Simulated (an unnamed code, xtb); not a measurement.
System: trifluoromethane, CHF3 (charge 0, singlet). SMILES: FC(F)F
Coordinates optimised at B3LYP-D3(BJ)/def2-TZVP (unnamed code):
```
C
F 1 1.3402
F 1 1.3402 2 108.50
F 1 1.3402 2 108.50 3 117.69
H 1 1.0903 2 110.43 4 121.16
```
Charge 0, spin multiplicity 1.

Harmonic wavenumbers from GFN2-xTB (xtb, at its own minimum), cm⁻¹: 450, 450, 617, 1055, 1089, 1089, 1244, 1244, 2894.

Task: Give the harmonic wavenumbers at B3LYP-D3(BJ)/def2-TZVP (unnamed code, finite differences of forces, unscaled).

Result: 501, 501, 693, 1133, 1138, 1138, 1388, 1389, 3122 cm⁻¹. Zero-point energy 15.7 kcal/mol.

Task: From these and the geometry, give the ideal-gas thermochemistry at 298.15 K and 1 atm (rigid rotor, harmonic oscillator).

Result: Point group C3v, rotational symmetry number 3. Rotational constants 10.25, 10.25, 5.622 GHz. S(trans) 38.66, S(rot) 21.63, S(vib) 1.83, S(elec, spin only) 0.00, S 62.1 cal/(mol K). H(298) - H(0) 2.77 kcal/mol; G - E(el) -0.0 kcal/mol. Tabulated S at 1 bar: 62.1 cal/(mol K) (CRC Handbook, as tabulated in the package chemicals).
